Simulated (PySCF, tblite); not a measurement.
# C₆H₅I: geometry, vibrations, single-point energies

What do calculations give for the geometry, vibrations, single-point energies of C₆H₅I (`Ic1ccccc1`)?

Computed with tblite 0.8.0 and PySCF 2.14.0 and routines of our own; the level stands in each step. Atoms count from 0.

9 further runs of the same task are left out: 9 for a known fault of the program.

## (1) The system as given

12 atoms, charge 0, multiplicity 1; geometry from: start built from the parent or by distance geometry.

## (2) Optimising the geometry with GFN2-xTB

What the job is given:

```
{"job": {"kind": "relax", "xc": "GFN2-xTB", "basis": "xTB"}, "charge": 0, "multiplicity": 1}
I      3.449600     0.010300    -0.035600
C      1.312900     0.021500    -0.034500
C      0.640800    -1.181700    -0.032800
C     -0.752100    -1.180800    -0.044800
C     -1.511600    -0.023900     0.024300
C     -0.807800     1.178800     0.028900
C      0.593100     1.206900     0.014800
H      1.142300    -2.116400    -0.060100
H     -1.235000    -2.161400    -0.045900
H     -2.601400    -0.044000     0.027400
H     -1.301100     2.136600     0.060100
H      1.072700     2.152600     0.046100
```

On the command line:

```
> OMP_NUM_THREADS=1 python redox_run.py task.json out
```

This one command runs all jobs of the session in turn.

The program printed:

```text
step      E/eV     max force
  0    -522.05312    0.994
  1    -522.08540    0.505
  2    -522.09829    0.373
  3    -522.11789    0.267
  4    -522.12350    0.278
  5    -522.12794    0.144
  6    -522.13019    0.108
  7    -522.13158    0.076
  8    -522.13210    0.063
  9    -522.13245    0.042
 10    -522.13271    0.042
 11    -522.13287    0.029
 12    -522.13294    0.025
 13    -522.13297    0.017
 14    -522.13299    0.013
 15    -522.13301    0.014
 16    -522.13303    0.016
 17    -522.13305    0.014
 18    -522.13306    0.008
```

Step by step:

| step | energy from step 0 (eV) | largest force (eV/Å) |
| --- | --- | --- |
| 0 | 0.0000 | 0.9943 |
| 1 | -0.0323 | 0.5055 |
| 2 | -0.0452 | 0.3729 |
| 3 | -0.0648 | 0.2666 |
| 4 | -0.0704 | 0.2785 |
| 5 | -0.0748 | 0.1444 |
| 6 | -0.0771 | 0.1085 |
| 7 | -0.0785 | 0.0761 |
| 8 | -0.0790 | 0.0628 |
| 9 | -0.0793 | 0.0418 |
| 10 | -0.0796 | 0.0425 |
| 11 | -0.0797 | 0.0286 |
| 12 | -0.0798 | 0.0248 |
| 13 | -0.0798 | 0.0175 |
| 14 | -0.0799 | 0.0131 |
| 15 | -0.0799 | 0.0136 |
| 16 | -0.0799 | 0.0157 |
| 17 | -0.0799 | 0.0136 |
| 18 | -0.0799 | 0.0083 |

Distances of close pairs at the start and the end, largest changes first:

| bond | before (Å) | after (Å) | change (Å) |
| --- | --- | --- | --- |
| C6–H11 | 1.061 | 1.079 | +0.018 |
| C2–H7 | 1.061 | 1.079 | +0.018 |
| I0–C1 | 2.137 | 2.120 | -0.017 |
| C5–C6 | 1.401 | 1.385 | -0.017 |
| C3–H8 | 1.093 | 1.080 | -0.013 |
| C4–H9 | 1.090 | 1.079 | -0.011 |
| C4–C5 | 1.394 | 1.385 | -0.009 |
| C2–C3 | 1.393 | 1.385 | -0.008 |

The end geometry stands in the next job.

## (3) Harmonic vibrations with GFN2-xTB

What the job is given:

```
{"job": {"kind": "ir", "xc": "GFN2-xTB", "basis": "xTB"}, "charge": 0, "multiplicity": 1}
I      3.405076     0.044585    -0.036990
C      1.285491     0.017164    -0.017558
C      0.622937    -1.196072    -0.040636
C     -0.761478    -1.208320    -0.026469
C     -1.470480    -0.019736     0.011014
C     -0.792934     1.187486     0.033030
C      0.591388     1.212270     0.019528
H      1.175960    -2.122419    -0.069398
H     -1.283692    -2.153022    -0.045135
H     -2.549734    -0.034200     0.022113
H     -1.339940     2.117812     0.062347
H      1.119803     2.153081     0.036099
```

The program printed:

```text
mode    cm-1     km/mol
  1     148.7      0.35
  2     220.6      0.42
  3     269.5      1.87
  4     368.6      0.00
  5     426.1      0.23
  6     584.1      0.10
  7     640.2      4.05
  8     646.8      0.26
  9     743.1     35.71
 10     869.4      0.01
 11     898.2      0.33
 12     925.6      0.01
 13     930.7      0.00
 14     954.3     23.84
 15    1080.1      1.39
 16    1100.7     16.22
 17    1118.4      2.84
 18    1179.5      0.21
 19    1198.8      0.69
 20    1278.4      0.93
 21    1316.5      1.86
 22    1430.1      0.22
 23    1446.9     32.86
 24    1578.1     49.50
 25    1589.2      3.71
 26    3083.7      1.44
 27    3086.9      9.97
 28    3094.8     47.90
 29    3098.9     36.48
 30    3103.0     12.37
ZPE 229.741  H(298)-E 248.083  G(298)-E 147.891 kJ/mol  S 336.05 J/(mol K)
```

The strongest bands and the atoms that carry them (share of the mass-weighted mode):

| cm⁻¹ | km/mol | atoms |
| --- | --- | --- |
| 743 | 35.7 | H9 22 %, H8 17 %, H10 17 %, H11 13 % |
| 954 | 23.8 | C6 19 %, C2 19 %, C1 17 %, C4 16 % |
| 1101 | 16.2 | C1 31 %, H8 12 %, H10 11 %, H11 11 % |
| 1447 | 32.9 | C2 15 %, C6 15 %, C5 10 %, C3 10 % |
| 1578 | 49.5 | C5 25 %, C3 25 %, C2 18 %, C6 18 % |
| 3095 | 47.9 | H7 32 %, H9 32 %, H11 26 % |
| 3099 | 36.5 | H11 36 %, H7 30 %, H8 14 %, H10 11 % |
| 3103 | 12.4 | H9 29 %, H10 18 %, H8 18 %, H11 15 % |

## (4) Single point (C6H5I): wB97X-D3(BJ)/ma-def2-SVP

Geometry: GFN2-xTB.

The job, as its differences from that of step 3:

```diff
@@ -1,2 +1,2 @@
-{"job": {"kind": "ir", "xc": "GFN2-xTB", "basis": "xTB"}, "charge": 0, "multiplicity": 1}
+{"job": {"kind": "sp", "xc": "wB97X", "basis": "ma-def2-SVP", "d3": "d3bj", "grid": 2}, "charge": 0, "multiplicity": 1}
 I      3.405076     0.044585    -0.036990
```

The program printed:

```text
coarse grid: 51472 points
cycle   1  E = -526.3410990924  dE = -2.711e+01  |g| = 3.244e+00  |ddm| = 3.837e+01
cycle   2  E = -512.4253385119  dE =  1.392e+01  |g| = 4.903e+00  |ddm| = 1.070e+02
cycle   3  E = -527.4812515294  dE = -1.506e+01  |g| = 1.863e+00  |ddm| = 1.000e+02
cycle   4  E = -529.2844550906  dE = -1.803e+00  |g| = 5.921e-01  |ddm| = 1.417e+01
cycle   5  E = -529.3503534702  dE = -6.590e-02  |g| = 3.166e-01  |ddm| = 2.981e+00
cycle   6  E = -529.3786236878  dE = -2.827e-02  |g| = 1.063e-01  |ddm| = 1.262e+00
cycle   7  E = -529.3818855545  dE = -3.262e-03  |g| = 3.979e-02  |ddm| = 2.866e-01
cycle   8  E = -529.3826615167  dE = -7.760e-04  |g| = 1.037e-02  |ddm| = 3.374e-01
cycle   9  E = -529.3826986076  dE = -3.709e-05  |g| = 6.003e-03  |ddm| = 2.770e-02
cycle  10  E = -529.3827110662  dE = -1.246e-05  |g| = 1.861e-03  |ddm| = 1.753e-02
cycle  11  E = -529.3827133646  dE = -2.298e-06  |g| = 4.673e-04  |ddm| = 1.407e-02
final grid: 108152 points
cycle  12  E = -529.3826749857  dE = -1.687e-07  |g| = 3.936e-04  |ddm| = 4.567e-03
cycle  13  E = -529.3826750194  dE = -3.368e-08  |g| = 3.454e-04  |ddm| = 1.568e-03
cycle  14  E = -529.3826750563  dE = -3.696e-08  |g| = 8.865e-05  |ddm| = 7.874e-04
cycle  15  E = -529.3826750631  dE = -6.791e-09  |g| = 4.645e-05  |ddm| = 4.075e-04
converged SCF energy = -529.3826750631
```

Run time: 13 s. Hardware: 1 thread of Arm Neoverse V2, shared host; peak memory 0.7 GiB.

## (5) Single point (C₆H₅I+ (doublet)): wB97X-D3(BJ)/ma-def2-SVP

Geometry: GFN2-xTB, that of another charge or spin state.

The job, as its differences from that of step 4:

```diff
@@ -1,2 +1,2 @@
-{"job": {"kind": "sp", "xc": "wB97X", "basis": "ma-def2-SVP", "d3": "d3bj", "grid": 2}, "charge": 0, "multiplicity": 1}
+{"job": {"kind": "sp", "xc": "wB97X", "basis": "ma-def2-SVP", "d3": "d3bj", "grid": 2}, "charge": 1, "multiplicity": 2}
 I      3.405076     0.044585    -0.036990
```

The program printed:

```text
final grid: 108152 points
cycle   1  E = -529.0441910020  dE = -1.884e-02  |g| = 1.077e-01  |ddm| = 8.756e-01
cycle   2  E = -529.0452833202  dE = -1.092e-03  |g| = 9.812e-02  |ddm| = 7.670e-01
cycle   3  E = -529.0502702727  dE = -4.987e-03  |g| = 2.015e-02  |ddm| = 2.363e-01
cycle   4  E = -529.0505300177  dE = -2.597e-04  |g| = 4.946e-03  |ddm| = 6.309e-02
cycle   5  E = -529.0506131890  dE = -8.317e-05  |g| = 2.900e-03  |ddm| = 2.191e-02
cycle   6  E = -529.0506402570  dE = -2.707e-05  |g| = 1.917e-03  |ddm| = 1.066e-02
cycle   7  E = -529.0506588840  dE = -1.863e-05  |g| = 1.027e-03  |ddm| = 1.243e-02
cycle   8  E = -529.0506664372  dE = -7.553e-06  |g| = 4.352e-04  |ddm| = 1.043e-02
cycle   9  E = -529.0506675126  dE = -1.075e-06  |g| = 3.208e-04  |ddm| = 3.427e-03
cycle  10  E = -529.0506678386  dE = -3.260e-07  |g| = 1.501e-04  |ddm| = 2.375e-03
cycle  11  E = -529.0506679972  dE = -1.586e-07  |g| = 1.147e-04  |ddm| = 1.717e-03
cycle  12  E = -529.0506681128  dE = -1.156e-07  |g| = 7.474e-05  |ddm| = 1.975e-03
cycle  13  E = -529.0506681487  dE = -3.581e-08  |g| = 3.845e-05  |ddm| = 1.345e-03
cycle  14  E = -529.0506681567  dE = -8.036e-09  |g| = 1.528e-05  |ddm| = 5.476e-04
converged SCF energy = -529.0506681567
```

Wall time 27 s (1 thread of Arm Neoverse V2, shared host); peak memory 0.75 GiB.

## (6) Geometry optimisation with GFN2-xTB

This step treats C₆H₅I+ (doublet), labelled `I[C]1C=CC=C[CH+]1` (the label fixes atoms and charge, not where charge and spin sit).

What the job is given:

```
{"job": {"kind": "relax", "xc": "GFN2-xTB", "basis": "xTB"}, "charge": 1, "multiplicity": 2}
I      3.421300     0.038500    -0.042300
C      1.274800     0.025800    -0.040600
C      0.640400    -1.203700    -0.037400
C     -0.764000    -1.193700    -0.047100
C     -1.473700    -0.023600     0.022400
C     -0.803900     1.185800     0.024300
C      0.591800     1.218100     0.008500
H      1.187400    -2.113400    -0.064400
H     -1.274700    -2.159900    -0.046400
H     -2.559100    -0.036900     0.027400
H     -1.346900     2.113800     0.055500
H      1.111400     2.146400     0.036000
```

The program printed:

```text
step      E/eV     max force
  0    -508.23270    2.119
  1    -508.32124    0.807
  2    -508.33929    0.266
  3    -508.34575    0.195
  4    -508.34972    0.184
  5    -508.35124    0.124
  6    -508.35242    0.082
  7    -508.35284    0.048
  8    -508.35302    0.031
  9    -508.35309    0.020
 10    -508.35314    0.016
 11    -508.35316    0.017
 12    -508.35319    0.019
 13    -508.35322    0.016
 14    -508.35324    0.013
 15    -508.35326    0.006
```

Step by step:

| step | energy from step 0 (eV) | largest force (eV/Å) |
| --- | --- | --- |
| 0 | 0.0000 | 2.1190 |
| 1 | -0.0885 | 0.8070 |
| 2 | -0.1066 | 0.2661 |
| 3 | -0.1130 | 0.1955 |
| 4 | -0.1170 | 0.1836 |
| 5 | -0.1185 | 0.1245 |
| 6 | -0.1197 | 0.0817 |
| 7 | -0.1201 | 0.0485 |
| 8 | -0.1203 | 0.0314 |
| 9 | -0.1204 | 0.0198 |
| 10 | -0.1204 | 0.0157 |
| 11 | -0.1205 | 0.0173 |
| 12 | -0.1205 | 0.0195 |
| 13 | -0.1205 | 0.0163 |
| 14 | -0.1205 | 0.0133 |
| 15 | -0.1206 | 0.0063 |

Distances of close pairs at the start and the end, largest changes first:

| bond | before (Å) | after (Å) | change (Å) |
| --- | --- | --- | --- |
| I0–C1 | 2.147 | 2.096 | -0.051 |
| C1–C6 | 1.375 | 1.410 | +0.035 |
| C3–C4 | 1.370 | 1.403 | +0.032 |
| C2–C3 | 1.404 | 1.375 | -0.029 |
| C1–C2 | 1.384 | 1.410 | +0.026 |
| C5–C6 | 1.396 | 1.375 | -0.021 |
| C4–C5 | 1.382 | 1.403 | +0.020 |
| C2–H7 | 1.062 | 1.080 | +0.018 |

The final coordinates are the input of the step that follows.

## (7) Infrared spectrum with GFN2-xTB

What the job is given:

```
{"job": {"kind": "ir", "xc": "GFN2-xTB", "basis": "xTB"}, "charge": 1, "multiplicity": 2}
I      3.392468     0.051543    -0.046221
C      1.297202     0.020048    -0.022042
C      0.622885    -1.218049    -0.044570
C     -0.752417    -1.229304    -0.030858
C     -1.467021    -0.022986     0.008245
C     -0.789442     1.204983     0.028243
C      0.585528     1.236691     0.013004
H      1.181719    -2.141447    -0.072280
H     -1.284326    -2.168945    -0.048503
H     -2.547573    -0.039981     0.026218
H     -1.349801     2.127590     0.055972
H      1.115572     2.177114     0.028684
```

The program printed:

```text
mode    cm-1     km/mol
  1      89.3      0.03
  2     219.3      0.58
  3     246.7      1.52
  4     271.7      1.51
  5     328.0      0.01
  6     535.0     13.24
  7     547.3      0.06
  8     635.3      0.01
  9     730.8      0.10
 10     734.6     43.34
 11     888.0      8.67
 12     917.5      1.08
 13     920.9      0.01
 14     941.5      2.45
 15    1030.1      0.48
 16    1042.4     31.24
 17    1101.8     17.07
 18    1142.7      0.41
 19    1180.6      0.55
 20    1230.0      1.33
 21    1301.7     10.30
 22    1364.0     18.18
 23    1366.2     64.05
 24    1426.7     22.30
 25    1548.5     20.87
 26    3086.2      4.26
 27    3091.2      1.41
 28    3093.1      4.30
 29    3101.4     22.77
 30    3103.7     14.90
ZPE 222.603  H(298)-E 242.333  G(298)-E 137.706 kJ/mol  S 350.92 J/(mol K)
```

The strongest bands and the atoms that carry them (share of the mass-weighted mode):

| cm⁻¹ | km/mol | atoms |
| --- | --- | --- |
| 735 | 43.3 | H9 17 %, H8 16 %, H10 13 %, C1 13 % |
| 1042 | 31.2 | C4 26 %, C5 17 %, C3 17 % |
| 1102 | 17.1 | H9 35 %, H11 15 %, H7 15 % |
| 1364 | 18.2 | C4 31 %, C3 26 %, C5 26 % |
| 1366 | 64.0 | C2 14 %, C6 14 %, H7 11 %, H11 11 % |
| 1427 | 22.3 | C4 20 %, C2 14 %, C6 14 %, C5 14 % |
| 1548 | 20.9 | C5 26 %, C3 26 %, C2 19 %, C6 19 % |
| 3101 | 22.8 | H8 41 %, H10 22 %, H7 18 %, H11 11 % |

## (8) Single point (C₆H₅I): wB97X-D3(BJ)/ma-def2-SVP

Geometry: GFN2-xTB, that of another charge or spin state.

The job, as its differences from that of step 7:

```diff
@@ -1,2 +1,2 @@
-{"job": {"kind": "ir", "xc": "GFN2-xTB", "basis": "xTB"}, "charge": 1, "multiplicity": 2}
+{"job": {"kind": "sp", "xc": "wB97X", "basis": "ma-def2-SVP", "d3": "d3bj", "grid": 2}, "charge": 0, "multiplicity": 1}
 I      3.392468     0.051543    -0.046221
```

The program printed:

```text
coarse grid: 51472 points
cycle   1  E = -526.2440364749  dE = -2.712e+01  |g| = 3.274e+00  |ddm| = 3.599e+01
cycle   2  E = -512.1289772956  dE =  1.412e+01  |g| = 4.950e+00  |ddm| = 8.078e+01
cycle   3  E = -527.4112353052  dE = -1.528e+01  |g| = 1.894e+00  |ddm| = 7.163e+01
cycle   4  E = -529.2801534730  dE = -1.869e+00  |g| = 6.038e-01  |ddm| = 1.300e+01
cycle   5  E = -529.3497018561  dE = -6.955e-02  |g| = 3.188e-01  |ddm| = 2.958e+00
cycle   6  E = -529.3783520246  dE = -2.865e-02  |g| = 1.086e-01  |ddm| = 1.242e+00
cycle   7  E = -529.3817563145  dE = -3.404e-03  |g| = 4.045e-02  |ddm| = 2.818e-01
cycle   8  E = -529.3825652399  dE = -8.089e-04  |g| = 9.097e-03  |ddm| = 3.297e-01
cycle   9  E = -529.3825951400  dE = -2.990e-05  |g| = 5.704e-03  |ddm| = 2.639e-02
cycle  10  E = -529.3826062222  dE = -1.108e-05  |g| = 1.780e-03  |ddm| = 1.542e-02
cycle  11  E = -529.3826083935  dE = -2.171e-06  |g| = 4.721e-04  |ddm| = 1.287e-02
final grid: 108152 points
cycle  12  E = -529.3825662311  dE = -1.762e-07  |g| = 4.180e-04  |ddm| = 4.571e-03
cycle  13  E = -529.3825662670  dE = -3.589e-08  |g| = 3.656e-04  |ddm| = 1.548e-03
cycle  14  E = -529.3825663091  dE = -4.209e-08  |g| = 9.653e-05  |ddm| = 8.044e-04
cycle  15  E = -529.3825663168  dE = -7.727e-09  |g| = 4.961e-05  |ddm| = 4.279e-04
converged SCF energy = -529.3825663168
```

It took 13 s on 1 thread of Arm Neoverse V2, shared host; peak memory 0.7 GiB.

## (9) Single point (C6H5I+ (doublet), I[C]1C=CC=C[CH+]1): wB97X-D3(BJ)/ma-def2-SVP

Geometry: GFN2-xTB.

The job, as its differences from that of step 8:

```diff
@@ -1,2 +1,2 @@
-{"job": {"kind": "sp", "xc": "wB97X", "basis": "ma-def2-SVP", "d3": "d3bj", "grid": 2}, "charge": 0, "multiplicity": 1}
+{"job": {"kind": "sp", "xc": "wB97X", "basis": "ma-def2-SVP", "d3": "d3bj", "grid": 2}, "charge": 1, "multiplicity": 2}
 I      3.392468     0.051543    -0.046221
```

The program printed:

```text
final grid: 108152 points
cycle   1  E = -529.0486001216  dE = -1.768e-02  |g| = 1.139e-01  |ddm| = 8.187e-01
cycle   2  E = -529.0491899862  dE = -5.899e-04  |g| = 1.097e-01  |ddm| = 7.325e-01
cycle   3  E = -529.0555735900  dE = -6.384e-03  |g| = 1.921e-02  |ddm| = 2.517e-01
cycle   4  E = -529.0558297720  dE = -2.562e-04  |g| = 5.491e-03  |ddm| = 6.329e-02
cycle   5  E = -529.0559362826  dE = -1.065e-04  |g| = 3.702e-03  |ddm| = 2.532e-02
cycle   6  E = -529.0559713250  dE = -3.504e-05  |g| = 2.204e-03  |ddm| = 1.440e-02
cycle   7  E = -529.0560007554  dE = -2.943e-05  |g| = 1.295e-03  |ddm| = 1.923e-02
cycle   8  E = -529.0560113584  dE = -1.060e-05  |g| = 6.216e-04  |ddm| = 1.381e-02
cycle   9  E = -529.0560141499  dE = -2.792e-06  |g| = 3.719e-04  |ddm| = 7.394e-03
cycle  10  E = -529.0560148232  dE = -6.732e-07  |g| = 1.877e-04  |ddm| = 4.181e-03
cycle  11  E = -529.0560150827  dE = -2.596e-07  |g| = 1.268e-04  |ddm| = 2.553e-03
cycle  12  E = -529.0560151912  dE = -1.085e-07  |g| = 9.207e-05  |ddm| = 1.600e-03
cycle  13  E = -529.0560152453  dE = -5.407e-08  |g| = 3.793e-05  |ddm| = 1.983e-03
cycle  14  E = -529.0560152504  dE = -5.096e-09  |g| = 1.757e-05  |ddm| = 2.488e-04
converged SCF energy = -529.0560152504
```

It took 27 s on 1 thread of Arm Neoverse V2, shared host; peak memory 0.72 GiB.

## (10) Single point (C₆H₅I− (doublet)): wB97X-D3(BJ)/ma-def2-SVP

Geometry: GFN2-xTB, that of another charge or spin state.

What the job is given:

```
{"job": {"kind": "sp", "xc": "wB97X", "basis": "ma-def2-SVP", "d3": "d3bj", "grid": 2}, "charge": -1, "multiplicity": 2}
I      3.405076     0.044585    -0.036990
C      1.285491     0.017164    -0.017558
C      0.622937    -1.196072    -0.040636
C     -0.761478    -1.208320    -0.026469
C     -1.470480    -0.019736     0.011014
C     -0.792934     1.187486     0.033030
C      0.591388     1.212270     0.019528
H      1.175960    -2.122419    -0.069398
H     -1.283692    -2.153022    -0.045135
H     -2.549734    -0.034200     0.022113
H     -1.339940     2.117812     0.062347
H      1.119803     2.153081     0.036099
```

The program printed:

```text
final grid: 108152 points
cycle   1  E = -529.3373650508  dE = -3.584e-03  |g| = 1.767e-01  |ddm| = 6.722e+01
cycle   2  E = -529.3292566807  dE =  8.108e-03  |g| = 2.276e-01  |ddm| = 8.047e+01
cycle   3  E = -529.3566258152  dE = -2.737e-02  |g| = 1.643e-02  |ddm| = 1.868e+01
cycle   4  E = -529.3570721919  dE = -4.464e-04  |g| = 9.358e-03  |ddm| = 1.012e+01
cycle   5  E = -529.3575705624  dE = -4.984e-04  |g| = 4.656e-03  |ddm| = 2.029e+01
cycle   6  E = -529.3577592318  dE = -1.887e-04  |g| = 2.389e-03  |ddm| = 1.654e+01
cycle   7  E = -529.3577897683  dE = -3.054e-05  |g| = 1.113e-03  |ddm| = 6.679e+00
cycle   8  E = -529.3577992477  dE = -9.479e-06  |g| = 5.521e-04  |ddm| = 4.885e+00
cycle   9  E = -529.3578014849  dE = -2.237e-06  |g| = 3.562e-04  |ddm| = 1.848e+00
cycle  10  E = -529.3578024458  dE = -9.609e-07  |g| = 2.368e-04  |ddm| = 9.465e-01
cycle  11  E = -529.3578029580  dE = -5.122e-07  |g| = 1.199e-04  |ddm| = 8.106e-01
cycle  12  E = -529.3578030513  dE = -9.324e-08  |g| = 6.906e-05  |ddm| = 3.754e-01
cycle  13  E = -529.3578030727  dE = -2.143e-08  |g| = 2.489e-05  |ddm| = 9.848e-02
cycle  14  E = -529.3578030769  dE = -4.188e-09  |g| = 1.287e-05  |ddm| = 2.732e-02
converged SCF energy = -529.3578030769
```

Wall time 27 s (1 thread of Arm Neoverse V2, shared host); peak memory 0.72 GiB.

## (11) Optimising the geometry with GFN2-xTB

This step treats C6H5I− (doublet), labelled `[I-].[c]1ccccc1` (the label fixes atoms and charge, not where charge and spin sit).

What the job is given:

```
{"job": {"kind": "relax", "xc": "GFN2-xTB", "basis": "xTB"}, "charge": -1, "multiplicity": 2}
I      3.421300     0.038500    -0.042300
C      1.274800     0.025800    -0.040600
C      0.640400    -1.203700    -0.037400
C     -0.764000    -1.193700    -0.047100
C     -1.473700    -0.023600     0.022400
C     -0.803900     1.185800     0.024300
C      0.591800     1.218100     0.008500
H      1.187400    -2.113400    -0.064400
H     -1.274700    -2.159900    -0.046400
H     -2.559100    -0.036900     0.027400
H     -1.346900     2.113800     0.055500
H      1.111400     2.146400     0.036000
```

The program printed:

```text
step      E/eV     max force
  0    -525.91406    1.243
  1    -525.98426    1.229
  2    -526.01904    1.952
  3    -526.08116    0.873
  4    -526.14777    1.028
  5    -526.30883    2.012
  6    -526.38473    1.433
  7    -526.53661    1.537
  8    -526.57413    1.612
  9    -526.63035    0.634
 10    -526.65076    0.418
 11    -526.66400    0.334
 12    -526.67386    0.254
 13    -526.67856    0.167
 14    -526.68090    0.108
 15    -526.68231    0.111
 16    -526.68361    0.099
 17    -526.68445    0.077
 18    -526.68478    0.043
 19    -526.68491    0.028
 20    -526.68500    0.029
 21    -526.68509    0.028
 22    -526.68518    0.029
 23    -526.68528    0.027
 24    -526.68539    0.027
 25    -526.68547    0.019
 26    -526.68551    0.014
 27    -526.68553    0.011
 28    -526.68554    0.012
 29    -526.68556    0.010
 30    -526.68557    0.008
```

Step by step:

| step | energy from step 0 (eV) | largest force (eV/Å) |
| --- | --- | --- |
| 0 | 0.0000 | 1.2430 |
| 1 | -0.0702 | 1.2287 |
| 2 | -0.1050 | 1.9525 |
| 3 | -0.1671 | 0.8727 |
| 4 | -0.2337 | 1.0280 |
| 5 | -0.3948 | 2.0115 |
| 6 | -0.4707 | 1.4334 |
| 7 | -0.6226 | 1.5373 |
| 8 | -0.6601 | 1.6118 |
| 9 | -0.7163 | 0.6342 |
| 10 | -0.7367 | 0.4184 |
| 11 | -0.7499 | 0.3336 |
| 12 | -0.7598 | 0.2539 |
| 13 | -0.7645 | 0.1672 |
| 14 | -0.7668 | 0.1080 |
| 15 | -0.7683 | 0.1114 |
| 16 | -0.7696 | 0.0988 |
| 17 | -0.7704 | 0.0771 |
| 18 | -0.7707 | 0.0431 |
| 19 | -0.7708 | 0.0284 |
| 20 | -0.7709 | 0.0286 |
| 21 | -0.7710 | 0.0278 |
| 22 | -0.7711 | 0.0294 |
| 23 | -0.7712 | 0.0266 |
| 24 | -0.7713 | 0.0268 |
| 25 | -0.7714 | 0.0188 |
| 26 | -0.7715 | 0.0137 |
| 27 | -0.7715 | 0.0112 |
| 28 | -0.7715 | 0.0116 |
| 29 | -0.7715 | 0.0104 |
| 30 | -0.7715 | 0.0077 |

Distances of close pairs at the start and the end, largest changes first:

| bond | before (Å) | after (Å) | change (Å) |
| --- | --- | --- | --- |
| I0–C1 | 2.147 | 2.832 | +0.685 |
| C2–H7 | 1.062 | 1.084 | +0.022 |
| C6–H11 | 1.064 | 1.084 | +0.019 |
| C2–C3 | 1.404 | 1.389 | -0.016 |
| C3–C4 | 1.370 | 1.385 | +0.015 |
| C5–H10 | 1.076 | 1.087 | +0.011 |
| C5–C6 | 1.396 | 1.389 | -0.008 |
| C3–H8 | 1.093 | 1.086 | -0.006 |

The end geometry stands in the next job.

(Continued in part 2 of 3.)
